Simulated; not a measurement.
# Molecular dynamics of C$_{2}$H$_{4}$S$_{2}$

input.yaml

```yaml
crystal:
  periodic: [false, false, false]
  atoms:
    - { symbol: S, position_ang: [-1.305061, 1.450295, -0.152204] }
    - { symbol: C, position_ang: [0.057951, 0.670222, 0.67713] }
    - { symbol: C, position_ang: [0.730008, -0.466778, 0.400354] }
    - { symbol: S, position_ang: [0.530249, -1.649899, -0.909017] }
    - { symbol: H, position_ang: [-1.420879, 0.514321, -1.137905] }
    - { symbol: H, position_ang: [0.372017, 1.240823, 1.560276] }
    - { symbol: H, position_ang: [1.549069, -0.746753, 1.074765] }
    - { symbol: H, position_ang: [-0.513354, -1.01223, -1.513398] }
basis:
  gaussian: { orbitals: STO-3G }
hamiltonian:
  xc: b3lyp
  dispersion: d4
md:
  timestep: 0.5
  n_steps: 600
  ensemble: nvt_langevin
  temperature: 300.0
  initial_velocities: maxwell_boltzmann
  seed: 837910
  friction: 0.02
scf:
  lower_state_search: "off"
```

Run as:

```bash
$ dft run input.yaml --threads 1 --pin off --max-ram 2048MiB --backend cpu --events-out ev --progress --plain --runs-dir out
```

It starts from a relaxed structure.

Output, in part (step lines, the closing report, with atoms numbered from 0):

```
md step     0: t =     0.00 fs  T =   262.5 K  F+E_penalty+E_count = -23543.41223218 eV  E_kin = 0.271446 eV  (11 SCF iters)
[... lines left out ...]
Total energy: -23543.26072495 eV, -865.1988734468 hartree
Atom 0 at    -1.681201     0.898899    -0.521683 Å, force     1.071624    -0.820709    -0.712950 eV/Å
Atom 1 at     0.069355     0.950071    -0.053910 Å, force    -0.894687    -0.409325     0.300955 eV/Å
Atom 2 at     1.061582     0.069673    -0.329601 Å, force    -0.007913     0.605752     0.321188 eV/Å
Atom 3 at     1.182920    -1.302494    -1.441123 Å, force     0.508142    -0.514453     0.309339 eV/Å
Atom 4 at    -1.582903    -0.281299    -1.278080 Å, force    -0.032870     0.968785     0.663357 eV/Å
Atom 5 at     0.252463     1.735272     0.709677 Å, force     0.019504    -0.327149    -0.387838 eV/Å
Atom 6 at     1.988344     0.177689     0.253209 Å, force     0.018451     0.130131    -0.142409 eV/Å
Atom 7 at     0.253193    -0.914956    -2.324988 Å, force    -0.682251     0.366967    -0.351643 eV/Å
Dipole moment:    -0.058514    -0.038319    -0.110698 e Å
```

The steps, from the saved trajectory:

| time (fs) | T (K) | potential energy less start (eV) |
| --- | --- | --- |
| 0.0 | 262 | 0.000 |
| 10.0 | 236 | 0.138 |
| 20.0 | 282 | 0.163 |
| 30.0 | 425 | 0.147 |
| 40.0 | 305 | 0.263 |
| 50.0 | 262 | 0.173 |
| 60.0 | 205 | 0.236 |
| 70.0 | 246 | 0.212 |
| 80.0 | 203 | 0.245 |
| 90.0 | 202 | 0.180 |
| 100.0 | 199 | 0.217 |
| 110.0 | 217 | 0.219 |
| 120.0 | 204 | 0.225 |
| 130.0 | 162 | 0.175 |
| 140.0 | 244 | 0.179 |
| 150.0 | 238 | 0.219 |
| 160.0 | 237 | 0.249 |
| 170.0 | 283 | 0.274 |
| 180.0 | 411 | 0.207 |
| 190.0 | 317 | 0.207 |
| 200.0 | 261 | 0.249 |
| 210.0 | 207 | 0.276 |
| 220.0 | 320 | 0.149 |
| 230.0 | 200 | 0.264 |
| 240.0 | 294 | 0.240 |
| 250.0 | 364 | 0.211 |
| 260.0 | 260 | 0.432 |
| 270.0 | 446 | 0.194 |
| 280.0 | 362 | 0.254 |
| 290.0 | 299 | 0.268 |
| 300.0 | 370 | 0.152 |

All steps were run. A run of 0.3 ps of so small a system gives no equilibrium averages. Limits of this set-up: minimal basis.

The same pairs are bonded in the first frame and the last. Pairs count as bonded within 1.25 times the sum of covalent radii (0.12 Å more for H–H).

Last frame:

```xyz
8
Properties=species:S:1:pos:R:3
S -1.681 0.899 -0.522
C 0.069 0.950 -0.054
C 1.062 0.070 -0.330
S 1.183 -1.302 -1.441
H -1.583 -0.281 -1.278
H 0.253 1.735 0.710
H 1.988 0.178 0.253
H 0.253 -0.915 -2.325
```

Run time: 11 min on 1 thread of Arm Neoverse V1 (shared host), peak memory 0.09 GiB.
